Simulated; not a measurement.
Input file for the program: R-CCSD(T)/aug-cc-pVDZ on C2H6 (SMILES CC) with ghost functions, monomers drawn apart or pushed together.

Input:
```yaml
crystal:
  periodic: [false, false, false]
  atoms:
    - {symbol: C, position_ang: [-0.28379300, 0.48633129, 6.28468229]}
    - {symbol: C, position_ang: [1.13113594, -0.08463259, 6.26686638]}
    - {symbol: H, position_ang: [-0.65858558, 0.59139538, 7.30483047]}
    - {symbol: H, position_ang: [-0.97313458, -0.16034310, 5.73961139]}
    - {symbol: H, position_ang: [-0.31985032, 1.47460616, 5.82053045]}
    - {symbol: H, position_ang: [1.83279165, 0.57145092, 6.78629145]}
    - {symbol: H, position_ang: [1.48818226, -0.22057409, 5.24492756]}
    - {symbol: H, position_ang: [1.16817675, -1.06032627, 6.75530343]}
basis:
  gaussian:
    orbitals: aug-cc-pVDZ
    ghost_atoms:
      - {symbol: C, position_ang: [-0.52350377, 0.49054430, 0.50435920]}
      - {symbol: F, position_ang: [-0.42282159, -0.84566918, 0.87486186]}
      - {symbol: H, position_ang: [0.28095911, 1.04886373, 0.98411384]}
      - {symbol: H, position_ang: [-0.43575134, 0.55976037, -0.58044856]}
      - {symbol: H, position_ang: [-1.49080586, 0.87315133, 0.83072976]}
magnetization: {spin_polarized: false}
correlation: {method: ccsd_t, electrons: outside_noble_gas}
scf: {lower_state_search: off}
```

The head of its log:

```
WARN dft: RAYON_NUM_THREADS=1 ignored (pool sized by the plan → 1); use --threads N
Functional definition: HF
these checks for a lower state are left out or cut short: stability, starts, cluster_reference, orbital_swaps, neighbouring_geometries, increment
integrals: 0.55 GiB planned
1481 factors; integrals over basis functions are off by at most 1.1e-3 eV
mean field: 0.39 GiB planned
mean field evaluation 1: about -2153.7727 eV, gradient 3.0e1 eV
mean field evaluation 2: about -2153.7727 eV, gradient 3.0e1 eV
mean field evaluation 4: about -2156.1329 eV, gradient 2.3e0 eV
mean field evaluation 8: about -2156.1557 eV, gradient 3.7e-4 eV
mean field -2156.15572823 eV, -79.2372615176 hartree, gradient 2.0e-6 eV, S^2 0.000000; 0 other end points of the search recorded, 0 dependent functions left out
2 core orbitals not correlated
reference -2156.15572823 eV, -79.2372615176 hartree; 7, 7 occupied and 164, 164 virtual orbitals, 1481 factors
```

Problem. What total energy does the run end on?

Solution. -79.5972 hartree (reference determinant -79.2373, T1 diagnostic 0.007).
